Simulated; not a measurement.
## Nudged elastic band run: C3H5ClO

The input (input.yaml):

```yaml
crystal:
  periodic: [false, false, false]
  atoms:
    - { symbol: C, position_ang: [-0.41436, -0.378844, 1.285025] }
    - { symbol: C, position_ang: [0.201385, -0.268127, 0.076411] }
    - { symbol: O, position_ang: [1.047188, -1.232896, -0.522364] }
    - { symbol: C, position_ang: [0.053975, 0.963187, -0.821858] }
    - { symbol: Cl, position_ang: [-1.163074, 0.659272, -2.201843] }
    - { symbol: H, position_ang: [-1.058743, 0.425479, 1.663074] }
    - { symbol: H, position_ang: [-0.29265, -1.27013, 1.918491] }
    - { symbol: H, position_ang: [1.023886, -2.003136, 0.171354] }
    - { symbol: H, position_ang: [-0.329665, 1.831958, -0.247335] }
    - { symbol: H, position_ang: [1.015057, 1.222136, -1.317856] }
basis:
  gaussian: { orbitals: STO-3G }
hamiltonian:
  xc: pbe
  dispersion: d4
neb:
  order_check: false
  images: 5
  f_tol: 0.03
  max_iterations: 60
  spring: 0.1
  final_atoms:
    - { symbol: C, position_ang: [-0.46203876, -0.01435949, 1.04813728] }
    - { symbol: C, position_ang: [0.33877369, -0.15147234, -0.25460588] }
    - { symbol: O, position_ang: [1.51175592, -0.96224568, -0.24750864] }
    - { symbol: C, position_ang: [0.00748251, 0.45133239, -1.43465368] }
    - { symbol: Cl, position_ang: [-1.44520449, 1.50138203, -1.59906857] }
    - { symbol: H, position_ang: [-1.32144057, 0.65971942, 0.87948383] }
    - { symbol: H, position_ang: [-0.84380993, -1.00097817, 1.38211634] }
    - { symbol: H, position_ang: [1.5373262, -1.28693266, 0.73583436] }
    - { symbol: H, position_ang: [0.16959621, 0.40845011, 1.85615189] }
    - { symbol: H, position_ang: [0.59055821, 0.34400339, -2.36278794] }
  initial_path:
    images:
      - { positions_ang: [[-0.41436, -0.378844, 1.285025], [0.201385, -0.268127, 0.076411], [1.047188, -1.232896, -0.522364], [0.053975, 0.963187, -0.821858], [-1.163074, 0.659272, -2.201843], [-1.058743, 0.425479, 1.663074], [-0.29265, -1.27013, 1.918491], [1.023886, -2.003136, 0.171354], [-0.329665, 1.831958, -0.247335], [1.015057, 1.222136, -1.317856]] }
      - { positions_ang: [[-0.41366803, -0.33768469, 1.25540183], [0.17511812, -0.22112878, 0.04456993], [1.01677089, -1.19067019, -0.50863635], [0.04174304, 0.9940454, -0.86616715], [-1.16431791, 0.63995323, -2.23002964], [-1.08395876, 0.47709673, 1.61984196], [-0.28742792, -1.19814585, 1.8947698], [1.02257189, -1.94430321, 0.16707589], [-0.20123843, 1.46744775, -0.03908766], [0.97740611, 1.26228861, -1.33463962]] }
      - { positions_ang: [[-0.41297605, -0.29652537, 1.22577866], [0.14885124, -0.17413057, 0.01272886], [0.98635379, -1.14844439, -0.4949087], [0.02951109, 1.0249038, -0.9104763], [-1.16556183, 0.62063446, -2.25821627], [-1.10917452, 0.52871446, 1.57660992], [-0.28220585, -1.1261617, 1.87104861], [1.02125778, -1.88547042, 0.16279779], [-0.07281186, 1.1029375, 0.16915968], [0.93975522, 1.30244123, -1.35142323]] }
      - { positions_ang: [[-0.41228408, -0.25536606, 1.19615548], [0.12258436, -0.12713235, -0.01911222], [0.95593668, -1.10621858, -0.48118105], [0.01727913, 1.05576219, -0.95478545], [-1.16680574, 0.60131569, -2.28640291], [-1.13439028, 0.58033219, 1.53337789], [-0.27698377, -1.05417756, 1.84732741], [1.01994367, -1.82663763, 0.15851968], [0.05561471, 0.73842725, 0.37740703], [0.90210433, 1.34259384, -1.36820685]] }
      - { positions_ang: [[-0.42886897, -0.17503054, 1.14681608], [0.19464747, -0.13524568, -0.0976101], [1.14120976, -1.05822761, -0.40329025], [0.01401359, 0.85428559, -1.11474153], [-1.25960532, 0.9013378, -2.05729146], [-1.19674038, 0.6067946, 1.3154132], [-0.46592583, -1.03644443, 1.69225705], [1.19240451, -1.64673597, 0.35095791], [0.09360854, 0.62843487, 0.87032198], [0.79825563, 1.00973036, -1.69973388]] }
      - { positions_ang: [[-0.44545386, -0.09469502, 1.09747668], [0.26671058, -0.14335901, -0.17610799], [1.32648284, -1.01023665, -0.32539944], [0.01074805, 0.65280899, -1.27469761], [-1.35240491, 1.20135992, -1.82818002], [-1.25909048, 0.63325701, 1.09744852], [-0.65486788, -1.0187113, 1.5371867], [1.36486536, -1.46683432, 0.54339613], [0.13160237, 0.51844249, 1.36323694], [0.69440692, 0.67686688, -2.03126091]] }
      - { positions_ang: [[-0.46203876, -0.01435949, 1.04813728], [0.33877369, -0.15147234, -0.25460588], [1.51175592, -0.96224568, -0.24750864], [0.00748251, 0.45133239, -1.43465368], [-1.44520449, 1.50138203, -1.59906857], [-1.32144057, 0.65971942, 0.87948383], [-0.84380993, -1.00097817, 1.38211634], [1.5373262, -1.28693266, 0.73583436], [0.16959621, 0.40845011, 1.85615189], [0.59055821, 0.34400339, -2.36278794]] }
```

Launched with:

```bash
$ dft run input.yaml --threads 1 --pin off --max-ram 2048MiB --backend cpu --events-out ev --progress --plain --runs-dir out
```

Output, in part (warnings, iteration lines, the closing report on the highest movable image, with atoms numbered from 0):

```
NEB end point (image 0): max|allowed force component| = 1.609e-2 eV/Å (the criterion of neb.relax_end_points is 1.000e-2)
NEB end point (image 6): max|allowed force component| = 9.514e-3 eV/Å (the criterion of neb.relax_end_points is 1.000e-2)
NEB iter   1: max|band force component| = 1.711e1 eV/Å  barrier→ = 9.1931 eV  barrier← = 9.2748 eV  Δτ_max = 0.1974 Å  (163 SCF iters)
NEB iter   2: max|band force component| = 7.523e0 eV/Å  barrier→ = 5.4868 eV  barrier← = 5.5685 eV  Δτ_max = 0.2000 Å  (149 SCF iters)
NEB iter   3: max|band force component| = 5.529e0 eV/Å  barrier→ = 3.4867 eV  barrier← = 3.5684 eV  Δτ_max = 0.2000 Å  (154 SCF iters)
NEB iter   4: max|band force component| = 4.143e0 eV/Å  barrier→ = 2.5585 eV  barrier← = 2.6402 eV  Δτ_max = 0.1983 Å  (137 SCF iters)
NEB iter   5: max|band force component| = 2.874e0 eV/Å  barrier→ = 1.9843 eV  barrier← = 2.0660 eV  Δτ_max = 0.2000 Å  (130 SCF iters)
NEB iter   6: max|band force component| = 2.926e0 eV/Å  barrier→ = 1.8906 eV  barrier← = 1.9723 eV  Δτ_max = 0.1003 Å  (138 SCF iters)
NEB iter   7: max|band force component| = 1.362e0 eV/Å  barrier→ = 1.6338 eV  barrier← = 1.7155 eV  Δτ_max = 0.1994 Å  (133 SCF iters)
NEB iter   8: max|band force component| = 3.038e0 eV/Å  barrier→ = 1.8166 eV  barrier← = 1.8984 eV  CI = image 3  Δτ_max = 0.1997 Å  (133 SCF iters)
NEB iter   9: max|band force component| = 2.884e0 eV/Å  barrier→ = 1.6452 eV  barrier← = 1.7269 eV  CI = image 3  Δτ_max = 0.1990 Å  (132 SCF iters)
NEB iter  10: max|band force component| = 2.602e0 eV/Å  barrier→ = 1.5220 eV  barrier← = 1.6038 eV  CI = image 3  Δτ_max = 0.1988 Å  (133 SCF iters)
NEB iter  11: max|band force component| = 2.260e0 eV/Å  barrier→ = 1.5490 eV  barrier← = 1.6308 eV  CI = image 3  Δτ_max = 0.2000 Å  (133 SCF iters)
NEB iter  12: max|band force component| = 3.404e0 eV/Å  barrier→ = 2.2569 eV  barrier← = 2.3386 eV  CI = image 3  Δτ_max = 0.1957 Å  (132 SCF iters)
NEB iter  13: max|band force component| = 3.800e0 eV/Å  barrier→ = 2.7843 eV  barrier← = 2.8661 eV  CI = image 3  Δτ_max = 0.2000 Å  (131 SCF iters)
NEB iter  14: max|band force component| = 3.179e0 eV/Å  barrier→ = 3.1684 eV  barrier← = 3.2502 eV  CI = image 3  Δτ_max = 0.1978 Å  (134 SCF iters)
NEB iter  15: max|band force component| = 2.171e0 eV/Å  barrier→ = 3.4036 eV  barrier← = 3.4853 eV  CI = image 3  Δτ_max = 0.1983 Å  (139 SCF iters)
NEB iter  16: max|band force component| = 1.360e0 eV/Å  barrier→ = 3.3692 eV  barrier← = 3.4509 eV  CI = image 3  Δτ_max = 0.1977 Å  (141 SCF iters)
NEB iter  17: max|band force component| = 5.076e-1 eV/Å  barrier→ = 3.2112 eV  barrier← = 3.2929 eV  CI = image 3  Δτ_max = 0.0532 Å  (137 SCF iters)
NEB iter  18: max|band force component| = 3.833e-1 eV/Å  barrier→ = 3.1808 eV  barrier← = 3.2625 eV  CI = image 3  Δτ_max = 0.0383 Å  (135 SCF iters)
NEB iter  19: max|band force component| = 2.448e-1 eV/Å  barrier→ = 3.1678 eV  barrier← = 3.2496 eV  CI = image 3  Δτ_max = 0.0301 Å  (135 SCF iters)
NEB iter  20: max|band force component| = 1.065e-1 eV/Å  barrier→ = 3.1647 eV  barrier← = 3.2464 eV  CI = image 3  Δτ_max = 0.0073 Å  (125 SCF iters)
NEB iter  21: max|band force component| = 6.447e-2 eV/Å  barrier→ = 3.1640 eV  barrier← = 3.2457 eV  CI = image 3  Δτ_max = 0.0038 Å  (111 SCF iters)
NEB iter  22: max|band force component| = 2.767e-2 eV/Å  barrier→ = 3.1638 eV  barrier← = 3.2455 eV  CI = image 3  Δτ_max = 0.0000 Å  (226 SCF iters)
Total energy: -17543.08097906 eV, -644.6963348532 hartree
Atom 0 at    -0.179320     0.022618     1.203200 Å, force    -0.009361     0.003250     0.010453 eV/Å
Atom 1 at     0.203047    -0.374144    -0.150572 Å, force     0.012088    -0.012376    -0.030086 eV/Å
Atom 2 at     0.750875    -1.534547    -0.682195 Å, force    -0.004374    -0.001648     0.004302 eV/Å
Atom 3 at    -0.104626     0.855844    -0.879627 Å, force    -0.003543     0.000126     0.002190 eV/Å
Atom 4 at    -0.668971     0.744264    -2.647721 Å, force     0.001358    -0.000149    -0.004697 eV/Å
Atom 5 at    -1.266011    -0.028709     1.412032 Å, force     0.001927    -0.000710    -0.000489 eV/Å
Atom 6 at     0.416366    -0.323829     2.075303 Å, force    -0.000832     0.006213     0.000314 eV/Å
Atom 7 at     0.686685    -2.210935     0.102595 Å, force     0.000298     0.002785     0.001867 eV/Å
Atom 8 at    -0.467867     1.186163     0.430719 Å, force     0.000025    -0.000421     0.019759 eV/Å
Atom 9 at     0.712819     1.612172    -0.860636 Å, force     0.002413     0.002931    -0.003613 eV/Å
Dipole moment:     0.242673    -0.412313     0.746985 e Å
```

The forces met the threshold. Neighbouring images differ by up to 2.2 eV, so the band resolves the path poorly. The order of the stationary point at the top wasn't checked. The orbitals stay closed-shell, which can raise the energy where a bond breaks towards radicals; this wasn't checked here. Limits of this set-up: minimal basis.

Final band (atoms are numbered from 1 in the order of the input):

```csv
image,path coordinate (Å),energy (kJ/mol),C4–H9 (Å),C1–H9 (Å)
0,0.00,0.0,1.11,2.69
1,0.85,5.4,1.11,2.58
2,1.71,93.2,1.12,2.16
3,2.57,305.3,1.40,1.43
4,4.38,152.5,2.40,1.11
5,6.20,-4.7,2.86,1.11
6,8.02,-7.9,3.30,1.11
```

Run time: 5.9 min on 1 thread of Intel(R) Xeon(R) Platinum 8259CL CPU @ 2.50GHz (Skylake/Cascade Lake), on a shared host, peak memory 0.11 GiB.
